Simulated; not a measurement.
Input (r2SCAN/def2-TZVPD):

Input:
```yaml
crystal:
  periodic: [false, false, false]
  atoms:
    - {symbol: F, position_ang: [-1.12968485, -0.21998396, 0.01408414]}
    - {symbol: C, position_ang: [-0.02344835, 0.49606341, 0.02044072]}
    - {symbol: F, position_ang: [1.14531708, -0.11072499, -0.02771129]}
basis:
  gaussian:
    orbitals: def2-TZVPD
hamiltonian:
  xc: {name: r2SCAN}
total_charge: 1
magnetization: {spin_polarized: true, initial_magnetization: 1}
```

Output:

```
Functional definition: r2SCAN
integrals: 0.03 GiB planned
568 factors; their error is unknown
mean field: 0.36 GiB planned
mean field evaluation 1: about -6447.9404 eV, gradient 5.8e1 eV
mean field evaluation 2: about -6395.8662 eV, gradient 1.4e2 eV
mean field evaluation 4: about -6456.6444 eV, gradient 3.3e0 eV
mean field evaluation 8: about -6456.6770 eV, gradient 4.1e-2 eV
mean field evaluation 16: about -6456.6770 eV, gradient 2.3e-5 eV
mean field -6456.67702976 eV, -237.2785043510 hartree, gradient 2.3e-5 eV, S^2 0.756795; 0 other end points of the search recorded, 0 dependent functions left out
reference -6456.67704111 eV, -237.2785047678 hartree; 12, 11 occupied and 105, 106 virtual orbitals, 568 factors
Total energy: -6456.67704111 eV, -237.2785047678 hartree
```

This state (charge 1, doublet) is run at the relaxed geometry of the species with charge 0 and multiplicity 3.
